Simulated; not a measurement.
**Electronic dielectric constant ε∞ of zinc-blende AlN (metastable phase) at several levels of theory**

No measured value is used here.

```
level (code)          value  cell (Å³/atom)
---------------  ----------  --------------
LDA           4.54           10.24
PBE           4.62           10.67
PBEsol        4.65           10.49
r²SCAN  (withheld)           10.43
```

**Question.** Fill in the missing entries.

**Answer.** 
- r²SCAN, value: 4.26

Each level is taken at its own relaxed cell. Cutoffs and k meshes differ between the levels. The program's density-functional and Hartree–Fock values are scalar-relativistic unless marked +SOC, with PAW data made under PBE.
